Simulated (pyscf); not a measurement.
# Addition across a multiple bond or ene-type step: `[O]=[Cr](=[O])([F])[F]` + `[H][H]` → `[O]=[CrH]([OH])([F])[F]`

Gas phase, singlet surface, charge 0. Bonds broken: H6–H7. Bonds formed: Cr2–H6, O3–H7. Optimised with ωB97X-D3(BJ)/def2-SVP in PySCF.

Transition state (Å):

```xyz
7

O     -0.1153     0.3623     1.1191
Cr    -0.9458    -0.0935    -0.0578
O     -0.0089    -0.9316    -1.1036
F     -2.2777     0.9689    -0.4274
F     -2.1223    -1.1613     0.5571
H     -0.2656     1.1408    -0.9879
H      0.1422     0.2262    -1.3773
```

One imaginary mode, 1759i cm⁻¹; descent along it reached the two sides named.

```tsv
bond	change	reactant side (Å)	saddle	product side
H6–H7	breaks	0.760	1.074	2.078
Cr2–H6	forms	3.4	1.689	1.497
O3–H7	forms	3.2	1.199	0.965
```

Electronic energies relative to the separated reactants (kJ/mol):

```
level                   barrier  reaction energy  reverse barrier
----------------------  -------  ---------------  ---------------
ωB97X-D3(BJ)/def2-TZVP    197.1            +57.4            139.7
PBE/def2-TZVP             175.2            +75.6             99.6
r²SCAN/def2-TZVP          179.4            +72.0            107.4
B3LYP-D3(BJ)/def2-TZVP    192.7            +63.6            129.1
PBE0-D3(BJ)/def2-TZVP     178.8            +52.8            126.0
M06-2X/def2-TZVP          193.7            +34.1            159.6
ωB97M-D3(BJ)/def2-TZVP    191.3            +48.0            143.3
```

With ωB97M-D3(BJ)/def2-TZVP energies and thermal terms (ideal gas, 1 atm, RRHO with modes under 100 cm⁻¹ raised to 100, one conformer, R ln 2 for chiral ones without a mode under 150 cm⁻¹), in kJ/mol:

```csv
T (K),ΔH‡,ΔG‡,ΔH,ΔG
298,193.3,228.1,+63.7,+93.9
600,189.7,265.0,+62.8,+125.0
900,189.0,302.9,+64.0,+155.9
1200,189.7,340.8,+66.2,+186.2
```

At the saddle there is also a short Cr–H contact that neither side keeps. One saddle was located; it need not be the lowest between these sides.
